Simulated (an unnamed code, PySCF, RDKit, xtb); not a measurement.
# CH2FO+: a search for the lowest isomer, part 3 of 3

Only the formula CH2FO+ is given (charge +1). Aim: find the structure of lowest free energy at 298.15 K, then its properties.

xtb, the unnamed code and PySCF; isolated molecules.

## (9) Last filter: a higher level

Each finalist gets a single point at CCSD(T)/def2-TZVPP.

c797a, CCSD(T)/def2-TZVPP:

input.yaml reads:

```yaml
crystal:
  periodic: [false, false, false]
  atoms:
    - {symbol: C, position_ang: [-2.449126, 0.618410, -0.058880]}
    - {symbol: F, position_ang: [-2.797890, 0.452210, 1.131443]}
    - {symbol: O, position_ang: [-2.135843, -0.335785, -0.785596]}
    - {symbol: H, position_ang: [-2.173299, -1.236545, -0.383767]}
    - {symbol: H, position_ang: [-2.422315, 1.644059, -0.464448]}
basis:
  gaussian:
    orbitals: def2-TZVPP
total_charge: 1
correlation:
  method: ccsd_t
  frozen_orbitals: {O: 1, F: 1, C: 1, H: 0}
```

Started as:

```sh
$ dft run input.yaml --threads 1 --pin off --max-ram 2610MiB --events-out events.jsonl --progress --plain --runs-dir runs
```

Output (excerpt; [...] marks lines left out):

```text
Warning: RAYON_NUM_THREADS=1 ignored (pool sized by the plan → 1); use --threads N
Functional definition: HF
  name "HF"
[...]
770 factors; integrals over basis functions are off by at most 8.3e-4 eV
[...]
mean field -5799.24678530 eV, -213.1183884892 hartree, gradient 1.2e-6 eV, S^2 0.000000; 0 other end points of the search recorded, 0 dependent functions left out
3 core orbitals not correlated: weight in the atoms' cores, before any rotation towards them, 1.000 or more for the frozen orbitals, at most 0.000 for the correlated occupied ones
reference -5799.24678530 eV, -213.1183884892 hartree; 9, 9 occupied and 109, 109 virtual orbitals, 770 factors
second order -16.88990140 eV of doubles, -0.00000000 eV of singles
cycle   1  -16.65602809 eV  change    2.3e-1 eV  update   9.5e-2
[...]
cycle  10  -17.14002585 eV  change    3.3e-6 eV  update   8.6e-6
perturbative correction -0.61328487 eV, -0.0225378031 hartree
Total energy: -5817.00009602 eV, -213.7708106245 hartree
```

It took 24 s on 1 thread of Intel Xeon at 2.50GHz (Skylake/Cascade Lake), shared host; peak memory 0.58 GiB.

## (10) c302 at CCSD(T)/def2-TZVPP

input.yaml reads:

```yaml
crystal:
  periodic: [false, false, false]
  atoms:
    - {symbol: C, position_ang: [-0.040401, -0.080414, -0.131991]}
    - {symbol: F, position_ang: [-0.214998, 0.186988, -1.334294]}
    - {symbol: O, position_ang: [1.130676, -0.217533, 0.256873]}
    - {symbol: H, position_ang: [1.249625, -0.428363, 1.208658]}
    - {symbol: H, position_ang: [-0.938411, -0.177194, 0.505491]}
basis:
  gaussian:
    orbitals: def2-TZVPP
correlation:
  method: ccsd_t
  frozen_orbitals: {O: 1, F: 1, C: 1, H: 0}
total_charge: 1
```

Started as:

```sh
$ dft run input.yaml --threads 1 --pin off --max-ram 2610MiB --events-out events.jsonl --progress --plain --runs-dir runs
```

Output (excerpt; [...] marks lines left out):

```text
Warning: RAYON_NUM_THREADS=1 ignored (pool sized by the plan → 1); use --threads N
[... 2 set-up lines as earlier in the session ...]
[...]
770 factors; integrals over basis functions are off by at most 7.7e-4 eV
[...]
mean field -5799.20420542 eV, -213.1168237075 hartree, gradient 1.3e-6 eV, S^2 0.000000; 0 other end points of the search recorded, 0 dependent functions left out
3 core orbitals not correlated: weight in the atoms' cores, before any rotation towards them, 1.000 or more for the frozen orbitals, at most 0.000 for the correlated occupied ones
reference -5799.20420542 eV, -213.1168237075 hartree; 9, 9 occupied and 109, 109 virtual orbitals, 770 factors
second order -16.89248246 eV of doubles, -0.00000000 eV of singles
cycle   1  -16.65930136 eV  change    2.3e-1 eV  update   9.5e-2
[...]
cycle  10  -17.14089013 eV  change   -1.0e-6 eV  update   8.9e-6
perturbative correction -0.61181729 eV, -0.0224838708 hartree
Total energy: -5816.95691285 eV, -213.7692236721 hartree
```

Run time: 24 s. Hardware: 1 thread of Intel Xeon at 2.50GHz (Skylake/Cascade Lake), shared host; peak memory 0.58 GiB.

For c841 the log finds that unrestricted Hartree-Fock orbitals lie lower, a sign to watch the closed-shell reference there.

## (11) Free energies and the winner

Energies in kcal/mol from c797a; G adds the thermal terms to the CCSD(T)/def2-TZVPP energy. The columns left of the relaxed level are at the tight-binding geometries.

```tsv
label	SMILES	spin	GFN2-xTB	HF/STO-3G	r2SCAN-D4/def2-SVP	PBE0-D3(BJ)/def2-SVP	HF/def2-TZVPP	MP2/def2-TZVPP	CCSD(T)/def2-TZVPP	G	share at equilibrium	T1
c797a	O[CH+]F	singlet	0.0	0.0	0.0	0.0	0.0	0.0	0.0	0.0	85.8 %	0.017
c302	O[CH+]F	singlet	6.2	0.5	0.8	1.0	1.0	0.9	1.0	1.1	14.2 %	0.017
c841	[OH2+][C]F	singlet	59.7	37.4	70.0	65.5	60.7	63.8	59.6	56.8	< 0.1 %	0.016
```

Lowest found: c797a, `O[CH+]F`, a singlet of point group Cs. Bond lengths: C1–F2 1.251 Å, C1–O3 1.240 Å, O3–H4 0.987 Å, C1–H5 1.103 Å. Angles: F2–C1–O3 121.7°, F2–C1–H5 118.7°, O3–C1–H5 119.6°, C1–O3–H4 117.0°.

```xyz
5

C    -2.4491    0.6184   -0.0589
F    -2.7979    0.4522    1.1314
O    -2.1358   -0.3358   -0.7856
H    -2.1733   -1.2365   -0.3838
H    -2.4223    1.6441   -0.4644
```

## (12) Density, orbitals and dipole (PBE0/def2-TZVPD)

input.yaml reads:

```yaml
basis:
  gaussian: {orbitals: def2-TZVPD}
crystal:
  periodic: [false, false, false]
  atoms:
    - {symbol: C, position_ang: [-2.449126, 0.618410, -0.058880]}
    - {symbol: F, position_ang: [-2.797890, 0.452210, 1.131443]}
    - {symbol: O, position_ang: [-2.135843, -0.335785, -0.785596]}
    - {symbol: H, position_ang: [-2.173299, -1.236545, -0.383767]}
    - {symbol: H, position_ang: [-2.422315, 1.644059, -0.464448]}
total_charge: 1
hamiltonian: {xc: pbe0}
output: {forces: true, orbitals: {seedname: orbitals}}
```

Started as:

```sh
$ dft run input.yaml --threads 1 --pin off --max-ram 2610MiB --events-out events.jsonl --progress --plain --runs-dir runs
```

Output (excerpt; [...] marks lines left out):

```text
Warning: RAYON_NUM_THREADS=1 ignored (pool sized by the plan → 1); use --threads N
[... 2 set-up lines as earlier in the session ...]
[...]
657 factors; their error is unknown
[...]
mean field -5820.76439345 eV, -213.9091460034 hartree, gradient 3.6e-5 eV, S^2 0.000000; 0 other end points of the search recorded, 0 dependent functions left out
[...]
reference -5820.76441923 eV, -213.9091469509 hartree; 12, 12 occupied and 123, 123 virtual orbitals, 657 factors
Total energy: -5820.76441923 eV, -213.9091469509 hartree
Atom 0 at    -2.449126     0.618410    -0.058880 Å, force     0.055266     0.282815    -0.266055 eV/Å
Atom 1 at    -2.797890     0.452210     1.131443 Å, force    -0.045905    -0.007128     0.151488 eV/Å
Atom 2 at    -2.135843    -0.335785    -0.785596 Å, force     0.009972    -0.086504    -0.006163 eV/Å
Atom 3 at    -2.173299    -1.236545    -0.383767 Å, force    -0.008995     0.136064    -0.013036 eV/Å
Atom 4 at    -2.422315     1.644059    -0.464448 Å, force    -0.010338    -0.325247     0.133766 eV/Å
Dipole moment:     0.071408    -0.051672    -0.217098 e Å
```

Wall time 6.3 s (1 thread of Intel Xeon at 2.50GHz (Skylake/Cascade Lake), shared host).

## (13) Frequencies after a tight-binding relaxation (GFN2-xTB)

start.xyz reads:

```xyz
5
c797a
C     -2.449126     0.618410    -0.058880
F     -2.797890     0.452210     1.131443
O     -2.135843    -0.335785    -0.785596
H     -2.173299    -1.236545    -0.383767
H     -2.422315     1.644059    -0.464448
```

Started as:

```sh
$ xtb start.xyz --gfn 2 --ohess tight --chrg 1
```

Output (excerpt; [...] marks lines left out):

```text
[...]
         ::                     SUMMARY                     ::
         :::::::::::::::::::::::::::::::::::::::::::::::::::::
         :: total energy             -11.418224377958 Eh    ::
         :: gradient norm              0.000092599581 Eh/a0 ::
         :: HOMO-LUMO gap              5.182573862509 eV    ::
         ::.................................................::
         :: SCC energy               -11.498168405004 Eh    ::
         :: -> isotropic ES            0.162758244611 Eh    ::
         :: -> anisotropic ES         -0.004217602971 Eh    ::
         :: -> anisotropic XC         -0.002344894621 Eh    ::
         :: -> dispersion             -0.000790772634 Eh    ::
         :: repulsion energy           0.079944027046 Eh    ::
         :: add. restraining           0.000000000000 Eh    ::
         :: total charge               1.000000000000 e     ::
         :::::::::::::::::::::::::::::::::::::::::::::::::::::
[...]
          | TOTAL ENERGY              -11.418224377958 Eh   |
          | TOTAL ENTHALPY            -11.383491319937 Eh   |
          | TOTAL FREE ENERGY         -11.411860459472 Eh   |
          | GRADIENT NORM               0.000092580833 Eh/α |
[...]
```

## (14) Electronic excitations (TD-PBE0/def2-SVPD)

An in-house driver calls PySCF's response routines at TD-PBE0/def2-SVPD; it has no typed input.

Output:

```text
coarse grid: 4504 points
cycle   1  E = -213.5459961711  dE =  9.290e-01  |g| = 6.497e-01  |ddm| = 2.481e+00
cycle   2  E = -213.4492868203  dE =  9.671e-02  |g| = 1.005e+00  |ddm| = 1.136e+00
cycle   3  E = -213.6314484970  dE = -1.822e-01  |g| = 1.217e-01  |ddm| = 7.520e-01
cycle   4  E = -213.6336808574  dE = -2.232e-03  |g| = 5.841e-02  |ddm| = 1.125e-01
cycle   5  E = -213.6342150903  dE = -5.342e-04  |g| = 1.448e-02  |ddm| = 4.060e-02
cycle   6  E = -213.6342490554  dE = -3.397e-05  |g| = 2.261e-03  |ddm| = 1.073e-02
cycle   7  E = -213.6342500879  dE = -1.033e-06  |g| = 3.022e-04  |ddm| = 2.148e-03
final grid: 44768 points
cycle   8  E = -213.6659659601  dE = -7.181e-06  |g| = 6.160e-03  |ddm| = 1.986e-02
cycle   9  E = -213.6659531443  dE =  1.282e-05  |g| = 1.032e-02  |ddm| = 1.073e-02
cycle  10  E = -213.6659728529  dE = -1.971e-05  |g| = 6.778e-04  |ddm| = 6.731e-03
cycle  11  E = -213.6659729295  dE = -7.664e-08  |g| = 1.741e-04  |ddm| = 5.112e-04
cycle  12  E = -213.6659729340  dE = -4.497e-09  |g| = 3.443e-05  |ddm| = 1.150e-04
cycle  13  E = -213.6659729342  dE = -2.470e-10  |g| = 5.539e-06  |ddm| = 3.527e-05
converged SCF energy = -213.6659729342

Static polarisability (au): isotropic 14.964, principal 10.680 15.312 18.899

Singlet excitations
state   eV       nm        f      main configurations
  1   8.1641    151.9   0.00026   H-1->L 0.90, H-2->L 0.10
  2   8.5054    145.8   0.01080   H-2->L 0.89, H-1->L 0.10
  3   9.8149    126.3   0.17351   H->L 0.94
  4  12.4091     99.9   0.00009   H-4->L 0.86, H->L+1 0.13
  5  12.6804     97.8   0.01324   H->L+1 0.85, H-4->L 0.14
  6  12.6898     97.7   0.04087   H-3->L 0.84, H-1->L+1 0.10
  7  12.8636     96.4   0.07417   H-1->L+1 0.87, H-3->L 0.10
  8  13.5393     91.6   0.15154   H-2->L+1 0.97

Triplet excitations (Tamm-Dancoff, eV): 6.9298 7.5379 7.6747
```

The roots found:

```tsv
excited state	energy (eV)	strength
1	8.164	0.0003
2	8.505	0.0108
3	9.815	0.1735
4	12.409	0.0001
5	12.680	0.0132
6	12.690	0.0409
7	12.864	0.0742
8	13.539	0.1515
```

## (15) NMR shieldings (GIAO PBE0/pcSseg-1)

An in-house driver calls PySCF's response routines at GIAO PBE0/pcSseg-1; it has no typed input.

Output:

```text
coarse grid: 4504 points
cycle   1  E = -213.6741252198  dE =  9.438e-01  |g| = 6.764e-01  |ddm| = 1.814e+00
cycle   2  E = -213.5679261201  dE =  1.062e-01  |g| = 1.059e+00  |ddm| = 7.698e-01
cycle   3  E = -213.7609112955  dE = -1.930e-01  |g| = 1.169e-01  |ddm| = 4.782e-01
cycle   4  E = -213.7626853372  dE = -1.774e-03  |g| = 6.656e-02  |ddm| = 7.764e-02
cycle   5  E = -213.7633390599  dE = -6.537e-04  |g| = 1.296e-02  |ddm| = 3.089e-02
cycle   6  E = -213.7633626667  dE = -2.361e-05  |g| = 2.288e-03  |ddm| = 7.105e-03
cycle   7  E = -213.7633636727  dE = -1.006e-06  |g| = 3.194e-04  |ddm| = 1.435e-03
final grid: 44768 points
cycle   8  E = -213.7948940072  dE = -8.199e-06  |g| = 6.801e-03  |ddm| = 8.988e-03
cycle   9  E = -213.7948788081  dE =  1.520e-05  |g| = 1.148e-02  |ddm| = 7.817e-03
cycle  10  E = -213.7949018723  dE = -2.306e-05  |g| = 7.285e-04  |ddm| = 5.098e-03
cycle  11  E = -213.7949019561  dE = -8.374e-08  |g| = 2.052e-04  |ddm| = 3.719e-04
cycle  12  E = -213.7949019617  dE = -5.631e-09  |g| = 4.297e-05  |ddm| = 8.782e-05
cycle  13  E = -213.7949019621  dE = -3.425e-10  |g| = 6.125e-06  |ddm| = 2.791e-05
converged SCF energy = -213.7949019621

GIAO shielding tensors (ppm)
atom      isotropic    diamagn.    paramagn.     s11        s22        s33       span
  0 C       -3.633     248.812    -252.445    -70.818    -18.174     78.093    148.911
  1 F       74.934     466.707    -391.773   -181.656     83.766    322.691    504.346
  2 O       49.684     389.562    -339.878   -156.293     60.317    245.028    401.321
  3 H       20.116      26.714      -6.597     16.792     17.569     25.989      9.196
  4 H       22.358      23.624      -1.265     19.111     22.875     25.089      5.978
```

Isotropic shieldings, averaged over atoms that the bond graph makes equivalent (absolute, not shifts):

```tsv
atoms	shielding (ppm)
C1	-3.6
F2	74.9
O3	49.7
H4	20.12
H5	22.36
```

## (16) One electron fewer at the same geometry (PBE0/def2-TZVPD)

Changes to input.yaml since step 12:

```diff
@@ -1,3 +1 @@
-basis:
-  gaussian: {orbitals: def2-TZVPD}
 crystal:
@@ -10,4 +8,6 @@
     - {symbol: H, position_ang: [-2.422315, 1.644059, -0.464448]}
-total_charge: 1
+basis:
+  gaussian: {orbitals: def2-TZVPD}
+magnetization: {spin_polarized: true, initial_magnetization: 1}
+total_charge: 2
 hamiltonian: {xc: pbe0}
-output: {forces: true, orbitals: {seedname: orbitals}}
```

Started as:

```sh
$ dft run input.yaml --threads 1 --pin off --max-ram 2610MiB --events-out events.jsonl --progress --plain --runs-dir runs
```

Output (excerpt; [...] marks lines left out):

```text
Warning: RAYON_NUM_THREADS=1 ignored (pool sized by the plan → 1); use --threads N
[... 2 set-up lines as earlier in the session ...]
[...]
657 factors; their error is unknown
[...]
mean field -5797.67761835 eV, -213.0607226673 hartree, gradient 1.3e-6 eV, S^2 0.777306; 4 other end points of the search recorded, 0 dependent functions left out
reference -5797.67763709 eV, -213.0607233560 hartree; 12, 11 occupied and 123, 124 virtual orbitals, 657 factors
Total energy: -5797.67763709 eV, -213.0607233560 hartree
```

Run time: 33 s. Hardware: 1 thread of Intel Xeon at 2.50GHz (Skylake/Cascade Lake), shared host.

Difference from the parent: 23.09 eV.

## (17) One electron more at the same geometry (PBE0/def2-TZVPD)

Changes to input.yaml since step 16:

```diff
@@ -9,5 +9,11 @@
 basis:
-  gaussian: {orbitals: def2-TZVPD}
-magnetization: {spin_polarized: true, initial_magnetization: 1}
-total_charge: 2
-hamiltonian: {xc: pbe0}
+  gaussian:
+    orbitals: def2-TZVPD
+total_charge: 0
+magnetization:
+  spin_polarized: true
+  initial_magnetization: 1
+hamiltonian:
+  xc: pbe0
+scf:
+  lower_state_search: off
```

Started as:

```sh
$ dft run input.yaml --threads 1 --pin off --max-ram 2610MiB --events-out events.jsonl --progress --plain --runs-dir runs
```

Output (excerpt; [...] marks lines left out):

```text
Warning: RAYON_NUM_THREADS=1 ignored (pool sized by the plan → 1); use --threads N
[... 2 set-up lines as earlier in the session ...]
[...]
657 factors; their error is unknown
[...]
mean field -5827.36056316 eV, -214.1515507692 hartree, gradient 8.0e-6 eV, S^2 0.754556; 0 other end points of the search recorded, 0 dependent functions left out
reference -5827.36059714 eV, -214.1515520181 hartree; 13, 12 occupied and 122, 123 virtual orbitals, 657 factors
Total energy: -5827.36059714 eV, -214.1515520181 hartree
Checks for a lower state left out: stability, starts, cluster_reference, orbital_swaps, neighbouring_geometries, increment
```

It took 5.4 s on 1 thread of Intel Xeon at 2.50GHz (Skylake/Cascade Lake), shared host.

Parent less the species with the added electron: 6.60 eV.

## (18) The triplet at the same geometry (PBE0/def2-TZVPD)

input.yaml reads:

```yaml
crystal:
  periodic: [false, false, false]
  atoms:
    - symbol: C
      position_ang: [-2.449126, 0.618410, -0.058880]
    - symbol: F
      position_ang: [-2.797890, 0.452210, 1.131443]
    - symbol: O
      position_ang: [-2.135843, -0.335785, -0.785596]
    - symbol: H
      position_ang: [-2.173299, -1.236545, -0.383767]
    - symbol: H
      position_ang: [-2.422315, 1.644059, -0.464448]
basis:
  gaussian:
    orbitals: def2-TZVPD
total_charge: 1
hamiltonian:
  xc: {name: PBE0}
magnetization:
  spin_polarized: true
  initial_magnetization: 2
```

Started as:

```sh
$ dft run input.yaml --threads 1 --pin off --max-ram 2610MiB --events-out events.jsonl --progress --plain --runs-dir runs
```

Output (excerpt; [...] marks lines left out):

```text
Warning: RAYON_NUM_THREADS=1 ignored (pool sized by the plan → 1); use --threads N
[... 2 set-up lines as earlier in the session ...]
[...]
657 factors; their error is unknown
[...]
mean field -5813.68015917 eV, -213.6488051955 hartree, gradient 5.9e-6 eV, S^2 2.008439; 4 other end points of the search recorded, 0 dependent functions left out
reference -5813.68018704 eV, -213.6488062196 hartree; 13, 11 occupied and 122, 124 virtual orbitals, 657 factors
Total energy: -5813.68018704 eV, -213.6488062196 hartree
```

It took 27 s on 1 thread of Intel Xeon at 2.50GHz (Skylake/Cascade Lake), shared host.

It lies 7.08 eV above the singlet.

## (19) Stability of the closed-shell solution (PBE0/def2-SVP)

calc.py reads:

```python
from pyscf import gto, dft

mol = gto.M(
    atom=[
    ('C', (-2.449126, 0.618410, -0.058880)),
    ('F', (-2.797890, 0.452210, 1.131443)),
    ('O', (-2.135843, -0.335785, -0.785596)),
    ('H', (-2.173299, -1.236545, -0.383767)),
    ('H', (-2.422315, 1.644059, -0.464448)),
],
    spin=0,
    max_memory=1860,
    basis='def2-svp',
    verbose=3,
    charge=1,
)

calc0 = dft.RKS(mol, xc='pbe0')
calc0 = calc0.density_fit(auxbasis='def2-universal-jkfit')
calc0.grids.level = 3
calc0.max_cycle = 100
calc0.kernel()
if not calc0.converged:
    calc0 = calc0.newton().run(calc0.mo_coeff, calc0.mo_occ)

e_tot = calc0.e_tot
print('E = %.10f Eh' % e_tot)
mo_i, mo_e, stable_i, stable_e = calc0.stability(internal=True, external=True, return_status=True)
print('stable: internal', stable_i, 'external', stable_e)
```

Started as:

```sh
$ OMP_NUM_THREADS=1 python calc.py
```

Output:

```text
converged SCF energy = -213.654030752579
E = -213.6540307526 Eh
<class 'pyscf.df.df_jk.DFRKS'> wavefunction is stable in the internal stability analysis
<class 'pyscf.df.df_jk.DFRKS'> wavefunction is stable in the real -> complex stability analysis
<class 'pyscf.df.df_jk.DFRKS'> wavefunction is stable in the RHF/RKS -> UHF/UKS stability analysis
stable: internal True external True
```

## (20) Summary of results

This closing draws on all 3 parts.

| quantity | value |
| --- | --- |
| lowest structure found | O[CH+]F, singlet, Cs |
| next finalist | O[CH+]F, singlet, 1.1 kcal/mol higher in G |
| share at equilibrium, among the finalists | 85.8 % |
| funnel | 17 starts, 8 minima at GFN2-xTB, 7 screening runs, 3 relaxed, 3 ranked |
| harmonic wavenumbers, lowest and highest (PBE0-D3(BJ)/def2-SVP) | 625 and 3601 cm⁻¹ |
| rotational constants, same geometry | 2.4, 0.3971, 0.3407 cm⁻¹ |
| HOMO energy (PBE0/def2-TZVPD) | -19.99 eV |
| LUMO energy (PBE0/def2-TZVPD) | -9.45 eV |
| HOMO–LUMO gap (PBE0/def2-TZVPD) | 10.53 eV |
| lowest excitation (TD-PBE0/def2-SVPD) | 8.16 eV (f = 0.000) |
| strongest of the states computed, same level | 9.81 eV (f = 0.174) |
| lowest triplet excitation, same level, Tamm-Dancoff | 6.93 eV |
| vertical ionisation energy | 23.09 eV |
| vertical recombination energy (electron added) | 6.60 eV |
| vertical triplet less singlet | +7.08 eV |

In words: The lowest structure found is `O[CH+]F`. The next finalist is drawn with the same bonds. At 1.1 kcal/mol the two aren't resolved. GFN2-xTB, HF/STO-3G, r2SCAN-D4/def2-SVP, PBE0-D3(BJ)/def2-SVP, HF/def2-TZVPP and MP2/def2-TZVPP already put its bonding pattern lowest among the structures in one piece. The search is not exhaustive (a finite list of starts, one conformer a finalist), so a lower isomer can't be ruled out.
